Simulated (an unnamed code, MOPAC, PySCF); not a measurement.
Dimer: H2O (SMILES O) (first 3 atoms) with CH4O (SMILES CO); geometry from B3LYP-D3(BJ)/def2-TZVP.
(charge 0, multiplicity 1):
```csv
atom,x (Å),y (Å),z (Å)
O,0.1449,-0.0084,-0.1527
H,-0.3232,-0.7063,-0.6240
H,-0.1457,0.8188,-0.5522
C,0.6497,-0.2506,3.4385
O,-0.5165,-0.0625,2.6603
H,1.1517,-1.2001,3.2145
H,0.3460,-0.2663,4.4856
H,1.3752,0.5616,3.3056
H,-0.2633,-0.0480,1.7247
```

Monomers are frozen at their geometry in the pair; levels with a basis set take the counterpoise correction.

Cores are frozen in the correlated methods. Rows in 6-31G* carry no dispersion term and start afresh at each structure (6-31G* with six Cartesian d functions). The state reached by PM3 isn't checked.

Programs: unnamed code (Gaussian basis) for Hartree–Fock, density functionals and correlated methods; MOPAC for PM3 (differences of heats of formation); PySCF for 6-31G* rows. Values without a source in brackets are computed.

One of these levels gives -24.4 kJ/mol for the interaction energy. Name it.
A. PBE0/def2-TZVPPD
B. PM3
C. SCS-MP2/aug-cc-pVTZ
D. B3LYP/6-31G*

D, B3LYP/6-31G*. The others give -12.0 (PM3), -20.6 (PBE0/def2-TZVPPD), -17.8 (SCS-MP2/aug-cc-pVTZ)

The unnamed code is a quantum-chemistry and plane-wave program.
